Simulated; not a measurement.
Input file:

```yaml
crystal:
  periodic: [false, false, false]
  atoms:
    - {symbol: Si, position_ang: [0.000000, 0.000000, 0.000000]}
    - {symbol: H, position_ang: [0.000000, 0.000000, 5.276000]}
basis:
  gaussian: {orbitals: cc-pVDZ}
total_charge: 1
correlation: {method: fic_mrcisd_q_relaxed, electrons: outside_noble_gas, active_space: {window: {electrons: 4, orbitals: 5}}}
scf: {lower_state_search: full}
```

```sh
$ dft run in.yaml --threads 1 --pin off --events-out ev --progress --plain --max-ram 2393MiB
```

The program prints:

```
227 factors; integrals over basis functions are off by at most 2.8e-4 eV
mean field evaluation 1: about -7853.8239 eV, gradient 1.4e1 eV
mean field evaluation 2: about -7853.8239 eV, gradient 1.4e1 eV
mean field evaluation 4: about -7858.4081 eV, gradient 9.0e0 eV
mean field evaluation 8: about -7861.1358 eV, gradient 5.4e-2 eV
mean field evaluation 16: about -7860.8630 eV, gradient 1.3e0 eV
mean field evaluation 32: about -7858.2201 eV, gradient 2.7e-6 eV
mean field evaluation 64: about -7859.8933 eV, gradient 6.3e0 eV
mean field -7861.13557310 eV, -288.8914038422 hartree, gradient 3.0e-6 eV, S^2 0.000000; 7 other end points of the search recorded, 0 dependent functions left out; unrestricted orbitals would lower it
reference -7861.13557310 eV, -288.8914038422 hartree; 7, 7 occupied and 16, 16 virtual orbitals, 227 factors
state -7866.58588250 eV, -289.0916990183 hartree
contracted CI cycle   1: correlation 0.00000000 eV, 0.0000000000 hartree, residual 4.77e0 eV
contracted CI cycle   2: correlation -0.76557587 eV, -0.0281343943 hartree, residual 1.28e0 eV
contracted CI cycle   3: correlation -0.82889515 eV, -0.0304613348 hartree, residual 3.96e-1 eV
contracted CI cycle   4: correlation -0.83573519 eV, -0.0307127016 hartree, residual 1.67e-1 eV
contracted CI cycle   5: correlation -0.83670706 eV, -0.0307484172 hartree, residual 7.22e-2 eV
contracted CI cycle   6: correlation -0.83685226 eV, -0.0307537532 hartree, residual 2.74e-2 eV
contracted CI cycle   7: correlation -0.83687413 eV, -0.0307545570 hartree, residual 1.31e-2 eV
contracted CI cycle   8: correlation -0.83687875 eV, -0.0307547267 hartree, residual 4.94e-3 eV
contracted CI cycle   9: correlation -0.83687961 eV, -0.0307547584 hartree, residual 2.06e-3 eV
contracted CI cycle  10: correlation -0.83687985 eV, -0.0307547674 hartree, residual 1.91e-3 eV
contracted CI cycle  11: correlation -0.83688019 eV, -0.0307547797 hartree, residual 2.68e-3 eV
contracted CI cycle  12: correlation -0.83688099 eV, -0.0307548091 hartree, residual 4.63e-3 eV
contracted CI cycle  13: correlation -0.83688398 eV, -0.0307549190 hartree, residual 9.01e-3 eV
contracted CI cycle  14: correlation -0.83689527 eV, -0.0307553339 hartree, residual 1.63e-2 eV
contracted CI cycle  15: correlation -0.83691241 eV, -0.0307559639 hartree, residual 1.39e-2 eV
contracted CI cycle  16: correlation -0.83691930 eV, -0.0307562168 hartree, residual 5.99e-3 eV
contracted CI cycle  17: correlation -0.83692037 eV, -0.0307562564 hartree, residual 2.24e-3 eV
contracted CI cycle  18: correlation -0.83692053 eV, -0.0307562622 hartree, residual 8.45e-4 eV
state -7866.58588250 eV, -289.0916990183 hartree; corrected -7867.45084474 eV, -289.1234857944 hartree
Total energy: -7867.45084474 eV, -289.1234857944 hartree
```

Ran on 1 thread of Arm Neoverse V1, shared host: 2.3 s wall, 0.26 GiB peak host memory.
